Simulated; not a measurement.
## Sc3Bi: from a trial structure to a relaxed crystal

All numbers below come from DFT PBE, scalar-relativistic, plane waves, PAW.

The start puts Sc3Bi on the BiF3 (D0_3) structure type (Fm-3m, No. 225), with Sc in place of F, at a guessed volume.

The final relaxation ran on this input, with the default PAW datasets:

```yaml
crystal:
  lattice:
    - [0.0, 3.6251906824, 3.6251906824]
    - [3.6251906824, 0.0, 3.6251906824]
    - [3.6251906824, 3.6251906824, 0.0]
  atoms:
    - { symbol: Sc, position: [0.5, 0.5, 0.5] }
    - { symbol: Sc, position: [0.25, 0.25, 0.25] }
    - { symbol: Sc, position: [0.75, 0.75, 0.75] }
    - { symbol: Bi, position: [0.0, 0.0, 0.0] }
basis:
  ecutwfc: 420
kpoints:
  mp_grid: { grid: [12, 12, 12] }
hamiltonian:
  xc: pbe
scf:
  occupations: { method: gaussian, width: 0.1 }
output:
  forces: true
  stress: true
  eigenvalues: true
relax:
  adjacent_minimum: "off"
  f_tol: 0.01
  max_steps: 80
  cell: { stress_tol: 0.05 }
```

Launched as:

```bash
dft run input.yaml --threads 1 --pin off --max-ram 2560MiB --backend cpu --events-out ev --progress --plain --runs-dir out
```

The run took 20 s on 1 thread of Intel(R) Xeon(R) 6975P-C (Granite Rapids) (shared host), peak memory 0.5 GiB.

End of the output:

```
SCF converged after 8 iterations
Free energy (F): -18804.510897 eV
Harris-Foulkes:  -18804.510897 eV  (|F-HF|=0.00e0)
Internal energy: -18804.473636 eV  (E = F + TS)
E sigma→0 (E₀):  -18804.492266 eV
Entropy (-TS):   -0.037261 eV (-9.315 meV/atom)
Fermi energy:    11.673803 eV
--- Per-component energies (eV) ---
  E_band       = -520.188410
  E_kinetic    = 1089.879835
  E_local      = -3753.852428  (includes V_loc(G=0)·N_el)
  E_nonlocal   = 813.020491
  E_hartree    = 1251.162585
  E_xc         = -464.215932
  E_vxc        = -532.099455  (∫ρ·V_xc dr)
  E_paw        = -13533.370007  (= ΣΔE_a)
  E_vpaw       = -639.461604  (= ΣTr[D̂ρ^β])
  E_aug_tail   = -0.000421  (compensation charges beyond the density's cutoff)
  E_ewald      = -4207.097760
  E_smearing   = -0.037261  (= −TS)
  E_closure    = 0.000000  (closes the sum)
  Σ components = -18804.510897   (vs F -18804.510897, Δ=0.00e0)
--- Forces (eV/Å), atoms counted from 1 ---
  atom   1  Sc     0.00000000     0.00000000     0.00000000
  atom   2  Sc     0.00000000     0.00000000     0.00000000
  atom   3  Sc     0.00000000     0.00000000     0.00000000
  atom   4  Bi     0.00000000     0.00000000     0.00000000
  max |Σ_I F_I| component: 4.63e-18 eV/Å
--- Stress (GPa, compression-positive) ---
       -0.036604       0.000000       0.000000
        0.000000      -0.036604       0.000000
        0.000000       0.000000      -0.036604
  P = ⅓ Tr σ = -0.0366 GPa (-0.366 kbar)
--- Relaxed structure (1 steps of the walk, 1 accepted, 1 SCFs on fresh bases) ---
  F+E_penalty+E_count = -18804.51089699 eV   max|allowed force component| = 3.469e-18 eV/Å   (the final SCF, on the basis selected at the relaxed cell)
  cell:  # Å, volume = 95.2846 Å³
    - [0.0, 3.625191, 3.625191]
    - [3.625191, 0.0, 3.625191]
    - [3.625191, 3.625191, 0.0]
  atoms:
    - { symbol: Sc, position: [0.500000, 0.500000, 0.500000] }
    - { symbol: Sc, position: [0.250000, 0.250000, 0.250000] }
    - { symbol: Sc, position: [0.75, 0.75, 0.75] }
    - { symbol: Bi, position: [0.0, 0.0, 0.0] }
```

Total energies depend on the potentials used, so only differences within one code and one set of settings carry meaning.

The result has space group Fm-3m (No. 225). Sc on Wyckoff site b (1 atom of the primitive cell) is coordinated by 8 Sc at 3.14 Å and 6 Bi at 3.63 Å; around Sc on Wyckoff site c (2 atoms of the primitive cell) lie 4 Bi at 3.14 Å, 4 Sc at 3.14 Å and 6 Sc at 3.63 Å; around Bi lie 8 Sc at 3.14 Å and 6 Sc at 3.63 Å.

Against the elements it lies at -0.13 eV/atom. The zero of energy is the elements' standard structures at the same level; no fitted shifts are applied.

For metals, differences of a few meV/atom aren't resolved. Spin–orbit coupling is left out.

Symmetry constrained the relaxation, so the result can be a saddle point.